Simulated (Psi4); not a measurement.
# HF/cc-pVTZ-F12 (density fitting) run of C2H2FO− (SMILES C=C([O-])F)

Aim: the energy difference between two shapes of C2H2FO− at HF/cc-pVTZ-F12 (density fitting), from 2 runs. 

Program for the calculation: Psi4 1.11.

3 further runs of the same task are left out: 1 that didn't finish, 2 set aside as unsound or not needed.

**1. The molecule**

The species is C2H2FO− (6 atoms), meant as a singlet with charge -1. SMILES: `C=C([O-])F`. The shape is that of a GFN2-xTB optimisation.

Bond lengths: C1–C2 1.341 Å, C2–O3 1.223 Å, C2–F4 1.506 Å, C1–H5 1.075 Å, C1–H6 1.077 Å. Angles: C1–C2–O3 136.6°, C1–C2–F4 110.1°, O3–C2–F4 113.3°, C2–C1–H5 121.9°, C2–C1–H6 119.9°, H5–C1–H6 118.2°.

**2. The charge distribution at HF/cc-pVTZ-F12 (density fitting)**

Contents of run.py:

```python
import psi4

psi4.set_memory(1600000000)
psi4.set_num_threads(1)
psi4.core.set_output_file('psi4.out', False)

m = psi4.geometry("""
-1 1
C
C 1 1.341185
O 2 1.223223 1 136.6299
F 2 1.50567 3 113.29006 1 179.99555
H 1 1.075417 2 121.85056 3 -179.99403
H 1 1.077147 5 118.22969 2 179.98462
""")

psi4.set_options({
    'basis': 'cc-pVTZ-F12',
    'scf_type': 'df',
})

energy_value, wavefunction = psi4.energy("scf", molecule=m, return_wfn=True)
psi4.oeprop(wavefunction, "WIBERG_LOWDIN_INDICES", "MULTIPOLE(3)", title="SCF")
print(f'total energy {energy_value:.8f} hartree = {energy_value * 27.211386:.5f} eV')
```

Started as:

```sh
$ python run.py
```

psi4.out:

```text
[...]
  Running in c1 symmetry.
[...]
  Nuclear repulsion =  108.874266453962647
[...]
  Multiplicity = 1
[...]
  Nalpha       = 16
  Nbeta        = 16
[...]
    Number of basis functions: 248
[...]
   @DF-RHF iter   1:  -251.14613975247150   -1.01514e+00   2.48178e-03 ADIIS/DIIS
[...]
   @DF-RHF iter   8:  -251.30910048701190   -5.42597e-07   7.69645e-07 DIIS
[...]
    Orbital Energies [Eh]
    ---------------------
    Doubly Occupied:
       1A    -26.049480     2A    -20.309031     3A    -11.161569
       4A    -10.989405     5A     -1.342842     6A     -1.149443
       7A     -0.797298     8A     -0.551468     9A     -0.460562
      10A     -0.452008    11A     -0.435912    12A     -0.380619
      13A     -0.345358    14A     -0.319446    15A     -0.240623
      16A     -0.109317
[...]
  @DF-RHF Final Energy:  -251.30910048701190
   => Energetics <=
    Nuclear Repulsion Energy =            108.8742664539626475
    One-Electron Energy =                -570.1778520059601760
    Two-Electron Energy =                 209.9944850649856107
    Total Energy =                       -251.3091004870119036
[...]
 Multipole Moments:
 ------------------------------------------------------------------------------------
     Multipole            Electronic (a.u.)      Nuclear  (a.u.)        Total (a.u.)
 ------------------------------------------------------------------------------------
 L = 1.  Multiply by 2.5417464519 to convert [e a0] to [Debye]
 Dipole X            :         -0.0000212           -0.0001042           -0.0001253
 Dipole Y            :          1.9473916           -1.5627523            0.3846393
 Dipole Z            :          3.7535144           -4.0971507           -0.3436363
 Magnitude           :                                                    0.5157842
 L = 2.  Multiply by 1.3450342976 to convert [e a0^2] to [Debye ang]
 Quadrupole XX       :        -20.2620514            0.0000007          -20.2620507
 Quadrupole XY       :          0.0034336           -0.0025486            0.0008850
[...]
```

The script printed:

```text
total energy -251.30910049 hartree = -6838.46894 eV
```

Wall time 2.6 s (1 thread of AMD EPYC 9R45 (Zen 5), shared host); peak memory 0.53 GiB.

**3. The distorted shape at the same level**

Contents of input.inp:

```
memory 1600 mb

molecule {
  -1 1
  C     -0.286560     0.672991    -0.162823
  C      0.267681    -0.495237     0.310666
  O      0.492884    -0.969266     1.364314
  F      0.516748    -1.418164    -0.863721
  H     -0.422863     0.785356    -1.227633
  H     -0.568195     1.399230     0.502198
  units angstrom
}

set globals {
  reference rhf
  scf_type df
}

E, wfn = energy("scf/cc-pVTZ-F12", return_wfn=True)
oeprop(wfn, "WIBERG_LOWDIN_INDICES", "MULTIPOLE(3)")
print_variables()
```

Started as:

```sh
$ psi4 input.inp input.out -n 1
```

input.out:

```text
[...]
  Running in c1 symmetry.
[...]
  Nuclear repulsion =  109.524254693084586
[...]
  Multiplicity = 1
[...]
  Nalpha       = 16
  Nbeta        = 16
[...]
    Number of basis functions: 248
[...]
   @DF-RHF iter   1:  -251.14510983351047   -9.55856e-01   2.48014e-03 DIIS/ADIIS
[...]
   @DF-RHF iter   8:  -251.30653099928605   -8.68350e-07   9.55951e-07 DIIS
[...]
    Orbital Energies [Eh]
    ---------------------
    Doubly Occupied:
       1A    -26.043842     2A    -20.321115     3A    -11.161684
       4A    -10.979875     5A     -1.338840     6A     -1.188612
       7A     -0.784458     8A     -0.552879     9A     -0.466263
      10A     -0.454853    11A     -0.435503    12A     -0.385837
      13A     -0.350267    14A     -0.336196    15A     -0.251155
      16A     -0.099250
[...]
  @DF-RHF Final Energy:  -251.30653099928605
   => Energetics <=
    Nuclear Repulsion Energy =            109.5242546930845862
    One-Electron Energy =                -571.3603918667523658
    Two-Electron Energy =                 210.5296061743817404
    Total Energy =                       -251.3065309992860534
[...]
 Multipole Moments:
 ------------------------------------------------------------------------------------
     Multipole            Electronic (a.u.)      Nuclear  (a.u.)        Total (a.u.)
 ------------------------------------------------------------------------------------
 L = 1.  Multiply by 2.5417464519 to convert [e a0] to [Debye]
 Dipole X            :          1.6495553           -1.6670697           -0.0175144
 Dipole Y            :         -3.9649161            3.9661060            0.0011899
 Dipole Z            :         -0.2922333            0.0421915           -0.2500418
 Magnitude           :                                                    0.2506573
 L = 2.  Multiply by 1.3450342976 to convert [e a0^2] to [Debye ang]
 Quadrupole XX       :        -35.0201506           14.2367268          -20.7834239
 Quadrupole XY       :         34.4286114          -33.5152952            0.9133162
[...]
```

It took 2.6 s on 1 thread of AMD EPYC 9R45 (Zen 5), shared host; peak memory 0.53 GiB.

**4. Outcome**

At HF/cc-pVTZ-F12 (density fitting):

| quantity | value |
| --- | --- |
| first shape: total energy | -251.30910 Eh |
| first shape: HOMO energy | -2.97 eV |
| first shape: LUMO energy | 4.38 eV |
| first shape: HOMO–LUMO gap (to an unbound level, set by the basis) | 7.36 eV |
| distorted shape: total energy | -251.30653 Eh |
| distorted shape: HOMO energy | -2.70 eV |
| distorted shape: LUMO energy | 4.43 eV |
| distorted shape: HOMO–LUMO gap (to an unbound level, set by the basis) | 7.13 eV |
| energy change with the atoms displaced | 0.070 eV |

With the atoms displaced the energy rises by 0.07 eV (6.7 kJ/mol). The first shape isn't relaxed at this level, so the change isn't measured from a minimum.
